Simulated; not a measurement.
Program: an electronic-structure code. Geometries: PBE0-D4/def2-TZVP. ΔE: electronic, gas phase. CBS: MP2 limit from def2 TZ/QZ plus the TZ coupled-cluster correction, frozen cores. DFT in def2-TZVPP. B3LYP here is the variant with VWN-RPA as its local correlation; programs differ in this.

Reaction (isomerisation): `C1=CCCC1` → `C1C[C@H]2C[C@@H]12`

```
        level  ΔE (kcal/mol)
     B3LYP-D4           31.0
 CAM-B3LYP-D4           29.5
      ωB97M-V           27.3
CCSD/def2-SVP           28.5
```

Problem. What does CCSD(T)/CBS give? (Best estimate.)

Solution. The calculation gave: +29.4 kcal/mol. The listed levels differ from it by 1.6, 0.1, -2.1, -0.9 kcal/mol.

Largest T1 diagnostic among the species: 0.010.

From BLYP to BHLYP (50 % exact exchange), in def2-TZVPP and without D4, ΔE moves by −0.8 kcal/mol. In def2-TZVPP, CCSD(T) changes the Hartree–Fock value by −3.5 kcal/mol (the triples alone add +0.0 kcal/mol) and MP2 changes it by −5.8 kcal/mol.

CCSD(T)/CBS has its own doubt, a few kJ/mol and more with outer-core shells, so smaller differences from it don't rank the levels.

Wall times of runs on species here (13 atoms): PBE0-D4/def2-TZVPP single point (2 runs), 3 to 4.5 s each; PBE0-D4/def2-TZVP vibrational analysis (2 runs), 95 s to 2.7 min each. They ran on 4 threads of Arm Neoverse V1. The hosts were shared, so the times are rough. The program was a development build.
